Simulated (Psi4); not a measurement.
**OMP2/cc-pVTZ (density fitting for correlation) run of [CHO2]− (SMILES O=C[O-])**

Aim: the vertical singlet–triplet gap of [CHO2]− at OMP2/cc-pVTZ (density fitting for correlation), from 2 runs. 

Program for the calculation: Psi4 1.11.

1 further run of the same task is left out (set aside as unsound or not needed).

### 1 The structure to begin with

The species is [CHO2]− (4 atoms), meant as a singlet with charge -1. As SMILES, `O=C[O-]`. The coordinates come from a PBE0-D4/def2-TZVPD relaxation.

Bond lengths: O1–C2 1.246 Å, C2–O3 1.246 Å, C2–H4 1.139 Å. Angles: O1–C2–O3 130.4°, O1–C2–H4 114.8°, O3–C2–H4 114.8°.

### 2 A single-point energy at OMP2/cc-pVTZ (density fitting for correlation)

input.json

```json
{
 "schema_name": "qcschema_input",
 "schema_version": 1,
 "molecule": {
  "schema_name": "qcschema_molecule",
  "schema_version": 2,
  "symbols": ["O", "C", "O", "H"],
  "geometry": [-2.23701999, 0.0400433, 0.79049134, -0.01608157, -0.03898505, 0.01470207, 1.49424424, -1.84000743, -0.111097, 0.75885732, 1.83894918, -0.69409641],
  "molecular_charge": -1,
  "molecular_multiplicity": 1,
  "fix_symmetry": "c1"
 },
 "driver": "energy",
 "model": {
  "method": "omp2",
  "basis": "cc-pVTZ"
 },
 "keywords": {
  "puream": true,
  "e_convergence": 1e-09,
  "d_convergence": 1e-08,
  "scf_type": "pk",
  "num_frozen_docc": 3
 }
}
```

On the command line:

```bash
$ psi4 --qcschema input.json -n 1 --memory 2200MB
```

stdout:

```text
[...]
  Running in c1 symmetry.
[...]
  Nuclear repulsion =   62.760027893130790
[...]
  Multiplicity = 1
[...]
  Nalpha       = 12
  Nbeta        = 12
[...]
    Number of basis functions: 104
[...]
   @RHF iter   1:  -188.12561249262492   -8.83726e-01   5.88400e-03 DIIS/ADIIS
[...]
   @RHF iter  12:  -188.26374207070432   -9.09495e-13   1.52197e-09 DIIS
[...]
    Orbital Energies [Eh]
    ---------------------
    Doubly Occupied:
       1A    -20.266610     2A    -20.266575     3A    -11.108002
       4A     -1.145944     5A     -1.049260     6A     -0.539374
       7A     -0.417493     8A     -0.375602     9A     -0.332550
      10A     -0.195644    11A     -0.174303    12A     -0.174072
[...]
  @RHF Final Energy:  -188.26374207070432
   => Energetics <=
    Nuclear Repulsion Energy =             62.7600278931307898
    One-Electron Energy =                -389.9566851990149416
    Two-Electron Energy =                 138.9329152351798484
    Total Energy =                       -188.2637420707043248
[...]
 Multipole Moments:
 ------------------------------------------------------------------------------------
     Multipole            Electronic (a.u.)      Nuclear  (a.u.)        Total (a.u.)
 ------------------------------------------------------------------------------------
 L = 1.  Multiply by 2.5417464519 to convert [e a0] to [Debye]
 Dipole X            :         -0.2922455            0.5005258            0.2082803
 Dipole Y            :         -0.7082605            1.2129304            0.5046698
 Dipole Z            :          0.2673106           -0.4578112           -0.1905006
 Magnitude           :                                                    0.5782411
[...]
	Warning: cc_lambda option is changed to TRUE
	For this residual convergence, default PCG convergence is:     1.00e-07
[...]
	DF-MP2 Total Energy (a.u.)         :  -188.90018012025001
[...]
	DF-MP2 Total Energy (a.u.)         :  -188.91377162765502
[...]
	DF-OMP2 Total Energy (a.u.)        :  -188.91377162765360
[...]
```

The result, in JSON:

```text
{
 "driver": "energy",
 "model": {
  "method": "omp2",
  "basis": "cc-pVTZ"
 },
 "success": true,
 "return_result": -188.9137716276536,
 "properties": {
  "calcinfo_nbasis": 104,
  "calcinfo_nmo": 104,
  "calcinfo_nalpha": 12,
  "calcinfo_nbeta": 12,
  "calcinfo_natom": 4,
  "nuclear_repulsion_energy": 62.76002789313079,
  "return_energy": -188.9137716276536,
  "scf_one_electron_energy": -389.95668519901494,
  "scf_two_electron_energy": 138.93291523517985,
  "scf_dipole_moment": [0.2082802734497602, 0.5046698262801788, -0.19050059980870399],
  "scf_total_energy": -188.26374207070432,
  "scf_iterations": 12,
  "mp2_singles_energy": 0.0,
  "mp2_doubles_energy": -0.6364380495456794,
  "mp2_correlation_energy": -0.6364380495456885,
  "mp2_total_energy": -188.90018012025
 }
}
```

Run time: 15 s. Hardware: 1 thread of Intel Xeon Platinum 8488C (Sapphire Rapids), shared host; peak memory 0.44 GiB.

### 3 The triplet at the same level

cho2.in

```
memory 2200 MB

molecule mol {
  -1 3
  O     -1.183780     0.021190     0.418310
  C     -0.008510    -0.020630     0.007780
  O      0.790720    -0.973690    -0.058790
  H      0.401570     0.973130    -0.367300
  symmetry c1
}

set reference uhf
set puream true
set e_convergence 1e-09
set d_convergence 1e-08
set scf_type pk
set num_frozen_docc 3
set maxiter 100

e, wfn = energy("omp2/cc-pVTZ", return_wfn=True)
print_variables()
```

On the command line:

```bash
$ psi4 -n 1 cho2.in cho2.out
```

cho2.out:

```text
[...]
  Running in c1 symmetry.
[...]
  Nuclear repulsion =   62.760027848885883
[...]
  Multiplicity = 3
[...]
  Nalpha       = 13
  Nbeta        = 11
[...]
    Number of basis functions: 104
[...]
   @UHF iter   1:  -187.90671537004039   -6.64829e-01   5.18856e-03 DIIS/ADIIS
[...]
   @UHF iter  17:  -188.04215487671172   -1.53193e-11   8.63283e-09 DIIS
[...]
   @S^2 Observed:                2.049277377E+00
[...]
    Orbital Energies [Eh]
    ---------------------
    Alpha Occupied:
       1A    -20.297702     2A    -20.297683     3A    -11.023727
       4A     -1.180284     5A     -1.093611     6A     -0.581883
       7A     -0.439594     8A     -0.408888     9A     -0.402581
      10A     -0.277979    11A     -0.252207    12A     -0.242764
      13A      0.052988
    Alpha Virtual:
      14A      0.361693    15A      0.518142    16A      0.538151
      17A      0.649128    18A      0.716025    19A      0.805758
      20A      0.897896    21A      0.929061    22A      0.989165
      23A      0.993559    24A      1.012910    25A      1.032769
[...]
  @UHF Final Energy:  -188.04215487671172
   => Energetics <=
    Nuclear Repulsion Energy =             62.7600278488858834
    One-Electron Energy =                -389.8158026290120688
    Two-Electron Energy =                 139.0136199034144511
    Total Energy =                       -188.0421548767117201
  UHF NO Occupations:
  HONO-2 :   11  A 1.9844674
  HONO-1 :   12  A 1.0000000
[...]
 Multipole Moments:
 ------------------------------------------------------------------------------------
     Multipole            Electronic (a.u.)      Nuclear  (a.u.)        Total (a.u.)
 ------------------------------------------------------------------------------------
 L = 1.  Multiply by 2.5417464519 to convert [e a0] to [Debye]
 Dipole X            :         -0.3803212            0.5005258            0.1202046
 Dipole Y            :         -0.9217091            1.2129304            0.2912213
 Dipole Z            :          0.3478889           -0.4578112           -0.1099224
 Magnitude           :                                                    0.3336793
[...]
	Warning: cc_lambda option is changed to TRUE
	For this residual convergence, default PCG convergence is:     1.00e-07
[...]
	DF-SCS-MP2 Total Energy (a.u.)     :  -188.64431021576846
	DF-SOS-MP2 Total Energy (a.u.)     :  -188.63217403354565
[...]
	DF-SCS-OMP2 Total Energy (a.u.)    :  -188.65857172928344
	DF-SOS-OMP2 Total Energy (a.u.)    :  -188.59604621868328
	DF-SCS(N)-OMP2 Total Energy (a.u.) :  -188.35014866016451
[...]
	DF-OMP2 Total Energy (a.u.)        :  -188.68761737466079
[...]
```

Run time: 40 s. Hardware: 1 thread of Intel Xeon Platinum 8488C (Sapphire Rapids), shared host; peak memory 0.44 GiB.

### 4 What came out

At OMP2/cc-pVTZ (density fitting for correlation), 3 core orbitals frozen:

```
                                                           quantity          value
                                              singlet: total energy  -188.91377 Eh
                       singlet: HOMO energy (Hartree–Fock orbitals)       -4.74 eV
                       singlet: LUMO energy (Hartree–Fock orbitals)        9.91 eV
     singlet: HOMO–LUMO gap (to an unbound level, set by the basis)       14.65 eV
               singlet: correlation energy (3 core orbitals frozen)     -650.0 mEh
                                              triplet: total energy  -188.68762 Eh
triplet: HOMO energy (Hartree–Fock orbitals) (highest over α and β)        1.44 eV
 triplet: LUMO energy (Hartree–Fock orbitals) (lowest over α and β)        6.08 eV
               triplet: correlation energy (3 core orbitals frozen)     -645.5 mEh
                         triplet: ⟨S²⟩ of the reference determinant          2.049
                   vertical energy of the triplet above the singlet       6.154 eV
```

What this shows: At this shape the triplet lies 6.15 eV (142 kcal/mol) above the singlet. For an anion a state so high probably lies above electron detachment. The HOMO (triplet) lies at positive energy, 1.44 eV: the electron is unbound at this level or held by a compact basis; values depend on the basis.
